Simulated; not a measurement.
Input:

Input:
```yaml
crystal:
  periodic: [false, false, false]
  atoms:
    - {symbol: N, position_ang: [-0.00000000, -0.00000000, -0.61062679]}
    - {symbol: O, position_ang: [0.00000000, 0.00000000, 0.53429844]}
basis:
  gaussian:
    orbitals: def2-TZVPD
hamiltonian:
  xc: {name: LC-wPBE}
magnetization: {spin_polarized: true, initial_magnetization: 1}
output: {forces: true}
```

Predict the final energy.

-129.86712 Eh (LC-wPBE/def2-TZVPD). The basis has 77 functions.
